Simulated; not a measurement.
Species: C2H4N (charge 0, doublet). It need not be the lowest isomer of its formula. SMILES: [CH]1CN1
Coordinates optimised at B3LYP-D3(BJ)/def2-TZVP:
```xyz
7

C     -0.0457    -0.3973     0.7584
N     -0.0607     0.8215     0.0893
C     -0.0971    -0.4379    -0.7019
H      0.8098     1.3463     0.0624
H     -1.0327    -0.6156    -1.2183
H      0.7108    -0.7482     1.4482
H      0.7934    -0.7221    -1.2562
```
Charge 0, spin multiplicity 2.

Computed values are from the program. Valence correlation only, unless marked. Open shells are spin-unrestricted. No spin-orbit coupling. Non-relativistic. CBS(X,Y): correlation extrapolated as X^-3; Hartree-Fock from the larger set. [CCSD(T)-MP2]/basis is that difference in the basis named.

```yaml
atomisation energy De: 2536.2 kJ/mol at RI-MP2/CBS(cc-pVTZ,cc-pVQZ)+[CCSD(T)-MP2]/cc-pVTZ
total_energy: -133.0800 Eh at RI-MP2/CBS(cc-pVTZ,cc-pVQZ)+[CCSD(T)-MP2]/cc-pVTZ
dipole_moment: 1.97 D at CCSD(T)/aug-cc-pVDZ
T1 diagnostic: 0.018 at CCSD/cc-pVTZ
```
